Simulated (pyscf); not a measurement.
PySCF, gas phase, ωB97X-D3(BJ)/def2-SVP geometries.

Q: For H₂N–Si•(F)–F + H₂ → F–SiH•–F + NH₃, a four-centre exchange (doublet surface; N–Si, H–H broken, H–Si, H–N formed), PBE/def2-TZVP gives ΔE‡ = 128.0 kJ/mol and ΔE = +48.7 kJ/mol (zero: the separated reactants). In which direction and how far do r²SCAN/def2-TZVP, PBE0-D3(BJ)/def2-TZVP, ωB97M-D3(BJ)/def2-TZVP move these?

A: r²SCAN: ΔE‡ = 143.6 kJ/mol, ΔE = +58.7 kJ/mol; PBE0-D3(BJ): ΔE‡ = 138.5 kJ/mol, ΔE = +49.8 kJ/mol; ωB97M-D3(BJ): ΔE‡ = 152.0 kJ/mol, ΔE = +50.4 kJ/mol. PBE's barrier lies under all of them, by 10.5 to 24.0 kJ/mol. Its reaction energy lies under all of them, by 1.1 to 10.0 kJ/mol. On the product side the descent ends in an adduct with a N–Si contact, 21.5 kJ/mol under the separated species and 123.9 kJ/mol under the saddle at ωB97X-D3(BJ)/def2-TZVP. What is counted as broken (N–Si) persists as a longer contact in the product adduct; parting that adduct is a step of its own. At the saddle there is also a short H–Si contact that neither side keeps. This is the saddle that the search found; another between the same sides may lie lower.
